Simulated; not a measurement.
Input:

Input:
```yaml
crystal:
  periodic: [false, false, false]
  atoms:
    - {symbol: N, position_ang: [-0.07414428, 0.56129702, -0.06331797]}
    - {symbol: N, position_ang: [0.01790076, -0.86244794, -0.11777560]}
    - {symbol: H, position_ang: [0.28058920, 1.01929307, 0.80367353]}
    - {symbol: H, position_ang: [-1.06885526, 0.82394096, -0.18838796]}
    - {symbol: H, position_ang: [-0.52950875, -1.31246864, 0.60998444]}
    - {symbol: H, position_ang: [0.97866351, -1.18885065, -0.07606709]}
    - {symbol: H, position_ang: [0.44403029, 0.94787012, -0.87332532]}
basis:
  gaussian:
    orbitals: def2-TZVP
hamiltonian:
  xc: b3lyp
  dispersion: d3bj
total_charge: 1
relax: {f_tol: 0.002, max_steps: 150}
```

**Question.** Predict the final energy.

**Answer.** -112.26470 Eh (B3LYP-D3(BJ)/def2-TZVP). The basis has 92 functions.

It need not be the lowest isomer of its formula.
